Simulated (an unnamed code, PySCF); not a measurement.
Gas-phase reaction (SMILES): CCCCCSC + 4 C (CH4) + S (H2S) → 4 CC (C2H6) [ethane] + 2 CS (CH4S) [methanethiol]; bond separation energy.

Each molecule is optimised on its own at B3LYP-D3(BJ)/def2-TZVP (unnamed code), one conformer each, not searched for the lowest. Correlated levels leave the core frozen unless marked. No spin-orbit coupling. No relativistic terms. CBS(X,Y): correlation extrapolated as X^-3; Hartree-Fock from the larger set. The bracket is a focal-point correction in the basis named. Thermal terms are rigid-rotor harmonic-oscillator values from B3LYP-D3(BJ) frequencies (PySCF) at 298.15 K and 1 atm. 1 Eh = 627.5095 kcal/mol.

```json
[
 {"species": "CCCCCSC", "E, RI-MP2/CBS(cc-pV(T+d)Z,cc-pV(Q+d)Z)+[CCSD(T)-MP2]/cc-pV(T+d)Z (unnamed code) (Eh)": "-634.52633", "E, B3LYP-D3(BJ)/def2-TZVPD (unnamed code + dftd3) (Eh)": "-635.42295", "H - E (Eh)": "0.20047", "G - E (Eh)": "0.15320"},
 {"species": "C (CH4)", "E, RI-MP2/CBS(cc-pV(T+d)Z,cc-pV(Q+d)Z)+[CCSD(T)-MP2]/cc-pV(T+d)Z (unnamed code) (Eh)": "-40.46125", "E, B3LYP-D3(BJ)/def2-TZVPD (unnamed code + dftd3) (Eh)": "-40.53958", "H - E (Eh)": "0.04840", "G - E (Eh)": "0.02728"},
 {"species": "CC (C2H6)", "E, RI-MP2/CBS(cc-pV(T+d)Z,cc-pV(Q+d)Z)+[CCSD(T)-MP2]/cc-pV(T+d)Z (unnamed code) (Eh)": "-79.71807", "E, B3LYP-D3(BJ)/def2-TZVPD (unnamed code + dftd3) (Eh)": "-79.86964", "H - E (Eh)": "0.07887", "G - E (Eh)": "0.05302"},
 {"species": "CS (CH4S)", "E, RI-MP2/CBS(cc-pV(T+d)Z,cc-pV(Q+d)Z)+[CCSD(T)-MP2]/cc-pV(T+d)Z (unnamed code) (Eh)": "-438.22452", "E, B3LYP-D3(BJ)/def2-TZVPD (unnamed code + dftd3) (Eh)": "-438.75720", "H - E (Eh)": "0.05042", "G - E (Eh)": "0.02163"},
 {"species": "S (H2S)", "E, RI-MP2/CBS(cc-pV(T+d)Z,cc-pV(Q+d)Z)+[CCSD(T)-MP2]/cc-pV(T+d)Z (unnamed code) (Eh)": "-398.96967", "E, B3LYP-D3(BJ)/def2-TZVPD (unnamed code + dftd3) (Eh)": "-399.42828", "H - E (Eh)": "0.01881", "G - E (Eh)": "-0.00454"}
]
```

Task: Work out ΔE and ΔH, ΔG, ΔS and the equilibrium constant at 298.15 K at the first level, then ΔH at the second.

Result: 
1. ΔE = [4×(-79.71807) + 2×(-438.22452)] - [(-634.52633) + 4×(-40.46125) + (-398.96967)] = 0.01968 Eh = 12.3 kcal/mol at RI-MP2/CBS(cc-pV(T+d)Z,cc-pV(Q+d)Z)+[CCSD(T)-MP2]/cc-pV(T+d)Z.
2. The terms H - E add up to 0.00344 Eh, so ΔH = (0.01968 + (0.00344))×627.5095 = 14.5 kcal/mol.
3. The terms G - E add up to -0.00244 Eh, so ΔG = 10.8 kcal/mol, and ΔS = (0.00344 - (-0.00244))×627509.5/298.15 = 12.4 cal/(mol K).
4. log10 K = -ΔG/(RT ln 10) = -7.9, with RT ln 10 = 1.3642 kcal/mol.
5. At B3LYP-D3(BJ)/def2-TZVPD the same steps give ΔE = 10.4 and ΔH = 12.6 kcal/mol, a shift of -1.9 from the first level.
6. Tabulated enthalpies of formation (CCCCCSC -29.1 kcal/mol, CRC Handbook; C (CH4) -17.8 kcal/mol, ATcT 1.112; CC (C2H6) -20.0 kcal/mol, ATcT 1.112; CS (CH4S) -5.5 kcal/mol, G2/97 table; S (H2S) -4.9 kcal/mol, G2/97 table) give ΔH = 14.2, so the errors are +0.3 and -1.6 kcal/mol; the tables hold anharmonic motion, scalar relativity, and any other conformers, which both levels lack, and core correlation, which the frozen-core level lacks. G2/97 and CRC values are older and not checked against later work.
